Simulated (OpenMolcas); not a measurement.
# A workflow on AlHF2 (SMILES [F][AlH][F])

Aim: the energy (HF/ANO-L-MB), then the excited states (CASSCF(10,9)/ANO-L-VDZP) of AlHF2. 

The results are computed with OpenMolcas 26.06.

### 1 The molecule

The species is AlHF2 (4 atoms), meant as a singlet with charge 0. As SMILES, `[F][AlH][F]`. The shape comes from GFN2-xTB, which is rough for such elements, and wasn't checked as a minimum.

Bond lengths: F1–Al2 1.642 Å, Al2–F3 1.642 Å, Al2–H4 1.488 Å. Angles: F1–Al2–F3 121.0°, F1–Al2–H4 119.4°, F3–Al2–H4 119.5°.

### 2 A single-point energy at HF/ANO-L-MB (run 1)

The input, step1.inp:

```
&GATEWAY
 XBAS
 F.ANO-L-MB
 Al.ANO-L-MB
 H.ANO-L-MB
 End of Basis
 ZMAT
 F1
 Al2 1 1.642282
 F3 2 1.64221 1 121.04086
 H4 2 1.488174 3 119.53457 1 179.95768
 End of ZMAT

&SEWARD

&SCF
 PrOrbitals=1
```

Launch:

```sh
$ export MOLCAS_MEM=1860
$ pymolcas step1.inp > step1.log
```

What it wrote:

```text
--- Start Module: gateway ---
[...]
--- Stop Module: gateway /rc=_RC_ALL_IS_WELL_ ---
--- Start Module: seward ---
[...]
      Basis functions           20
--- Stop Module: seward /rc=_RC_ALL_IS_WELL_ ---
[...]
--- Start Module: scf ---
[...]
       Convergence after   8 Iterations
[...]
::    Total SCF energy                               -441.3723743124
[...]
      Total spin, S                                     0.0000000000
[...]
      Total electronic charge=   32.000000
      Total            charge=   -0.000000
[...]
      Dipole Moment (debye):
      Origin of the operator (angstrom)=    0.3853   -0.0000    1.4244
                   X= -1.0099E+00               Y=  2.2427E-03               Z=  5.7480E-01           Total=  1.1620E+00
      Quadrupole Moment (debye*angstrom):
[...]
--- Stop Module: scf /rc=_RC_ALL_IS_WELL_ ---
[...]
```

It took 8.8 s on 1 thread of Intel Xeon at 2.50GHz (Skylake/Cascade Lake), shared host; peak memory 0.37 GiB.

### 3 The excited states at CASSCF(10,9)/ANO-L-VDZP (6 states averaged) (run 2)

The input, step2.input:

```
&GATEWAY
  XBAS
  F.ANO-L-MB
  Al.ANO-L-MB
  H.ANO-L-MB
  End of Basis
  ZMAT
  F1
  Al2 1 1.642282
  F3 2 1.64221 1 121.04086
  H4 2 1.488174 3 119.53457 1 179.95768
  End of ZMAT

&SEWARD

&RASSCF
  FileOrb=$CurrDir/step1.ScfOrb
  Spin=1
  Nactel=10 0 0
  Inactive=11
  Ras2=9
  CIRoot=6 6 1
  OrbListing=Nothing
>>> COPY $Project.RunFile RUNFIL1
>>> COPY $Project.RasOrb INPORB

&GATEWAY
  XBAS
  F.ANO-L-VDZP
  Al.ANO-L-VDZP
  H.ANO-L-VDZP
  End of Basis
  ZMAT
  F1
  Al2 1 1.642282
  F3 2 1.64221 1 121.04086
  H4 2 1.488174 3 119.53457 1 179.95768
  End of ZMAT

&SEWARD
>>> COPY $Project.RunFile RUNFIL2

&EXPBAS

&RASSCF
  FileOrb=$Project.ExpOrb
  Spin=1
  Nactel=10 0 0
  Inactive=11
  Ras2=9
  CIRoot=6 6 1
  OrbListing=Nothing
```

Launch:

```sh
$ export MOLCAS_MEM=1860
$ pymolcas step2.input > step2.log
```

What it wrote:

```text
--- Start Module: gateway ---

                                              &GATEWAY

                       available to each process: 1.9 GB of memory, 1 thread

++    Symmetry information:
      ---------------------

                    Character Table for C1

                             E
                    a        1  x, y, xy, Rz, z, xz, Ry, yz, Rx, I
--

++    Basis set information:
      ----------------------

      Basis set label: F.ANO-L...2S1P.

      Electronic valence basis set:
      ------------------
      Associated Effective Charge   9.000000 au
      Associated Actual Charge      9.000000 au
      Nuclear Model: Point charge

      Shell  nPrim  nBasis  Cartesian Spherical Contaminant
         s      14       2        X
         p       9       1        X

      Basis set label: AL.ANO-L...3S2P.

      Electronic valence basis set:
      ------------------
      Associated Effective Charge  13.000000 au
      Associated Actual Charge     13.000000 au
      Nuclear Model: Point charge

      Shell  nPrim  nBasis  Cartesian Spherical Contaminant
         s      17       3        X
         p      12       2        X

      Basis set label: F.ANO-L...2S1P.

      Electronic valence basis set:
      ------------------
      Associated Effective Charge   9.000000 au
      Associated Actual Charge      9.000000 au
      Nuclear Model: Point charge

      Shell  nPrim  nBasis  Cartesian Spherical Contaminant
         s      14       2        X
         p       9       1        X

      Basis set label: H.ANO-L...1S.

      Electronic valence basis set:
      ------------------
      Associated Effective Charge   1.000000 au
      Associated Actual Charge      1.000000 au
      Nuclear Model: Point charge

      Shell  nPrim  nBasis  Cartesian Spherical Contaminant
         s       8       1        X
--

++    Molecular structure info:
      -------------------------

[... 162 lines left out ...]
      Convergence after 78 iterations
[... 12 lines left out ...]
      conf/sym  111111111     Coeff  Weight
[... 13 lines left out ...]
      printout of CI-coefficients larger than  0.05 for root  3
[... 9 lines left out ...]
      energy=    -441.084223
[... 9 lines left out ...]
      conf/sym  111111111     Coeff  Weight
[... 15 lines left out ...]
      Natural orbitals and occupation numbers for root  1
[... 11 lines left out ...]
      Natural orbitals and occupation numbers for root  5
[... 13 lines left out ...]
      RASSCF energy for state  6                   -441.06517415
[... 14 lines left out ...]
::    RASSCF root number  3 Total energy:   -441.13318726
[... 3 lines left out ...]
      Von Neumann Entropy (Root   1) =  0.23565
[... 167 lines left out ...]
      Von Neumann Entropy (Root   3) =  1.43340
[... 167 lines left out ...]
      Von Neumann Entropy (Root   5) =  1.49932
[... 167 lines left out ...]
      Natural orbitals for root   1 are written to the RASORB.1 file
[... 3 lines left out ...]
      Natural orbitals for root   5 are written to the RASORB.5 file
[... 3 lines left out ...]
      Spin density orbitals for root   3 are written to the SPDORB.3 file
[... 190 lines left out ...]
      Nuclear repulsion energy =   98.53636705
[... 31 lines left out ...]
++    CI expansion specifications:
      ----------------------------

      Number of CSFs                          5292
      Number of spin combinations             8001
      Number of determinants                 15876
      Number of root(s) required                 6
      Root chosen for geometry opt.              6
      CI roots used                              1     2     3     4     5     6
      weights                                0.167 0.167 0.167 0.167 0.167 0.167
      highest root included in the CI            6
      max. size of the explicit Hamiltonian    200
--

++    Optimization specifications:
      ----------------------------

      RASSCF algorithm: Conventional
      Maximum number of macro iterations       200
      Maximum number of SX iterations          100
      Threshold for RASSCF energy            1.000E-08
      Threshold for max MO rotation          1.000E-01
      Threshold for max BLB element          1.000E-04
      Level shift parameter                  5.000E-01
      Make Quasi-Newton update
--

      The MO-coefficients are taken from the file:
      step2.ExpOrb
      Title:Basis set expanded orbital file EXPORB

      Total molecular charge    0.00

      ************************************************************************************************************************
      *                                            Wave function control section                                             *
      ************************************************************************************************************************

                                         RASSCF iterations: Energy and convergence statistics
                                         ----------------------------------------------------

          iter iter root      energy       change     param      element    value   shift minimum  type update hh:mm:ss
 Nr of preliminary CI iterations:   6
        1   1   16    0  -441.15017824    0.00E+00  -1.30E-01*  15  27 1 -1.62E-01*  0.24   0.00    SX    NO    0:00:02
        2   7   22    0  -441.28370590   -1.34E-01* -1.04E-01*  13  31 1  4.41E-02*  0.20   0.00    SX    NO    0:00:01
        3   4   15    0  -441.29925387   -1.55E-02* -7.89E-02   11  23 1  1.83E-02*  0.23   0.00    SX    NO    0:00:00
[... 47 lines of this table left out ...]
       51   5   13    0  -441.33043019   -5.00E-07*  2.18E-03   12  34 1 -8.69E-05   0.21   1.78    QN   YES    0:00:01
```

Wall time 3.5 min (1 thread of Intel Xeon at 2.50GHz (Skylake/Cascade Lake), shared host).

The run was cut off at its time limit.

### 4 What came out

| quantity | value |
| --- | --- |
| run 1, HF/ANO-L-MB: total energy | -441.37237 Eh |
| run 1, HF/ANO-L-MB: dipole moment | 1.16 D |
| run 1, HF/ANO-L-MB: HOMO energy | -13.91 eV |
| run 1, HF/ANO-L-MB: LUMO energy | 1.07 eV |
| run 1, HF/ANO-L-MB: HOMO–LUMO gap | 14.98 eV |
| run 2, CASSCF(10,9)/ANO-L-VDZP | no result (timeout) |

In words: Mulliken charges (run 1, HF/ANO-L-MB) run from -0.69 on F1 to +1.64 on Al2; they depend strongly on the basis. 1 of the 2 runs did not end normally.
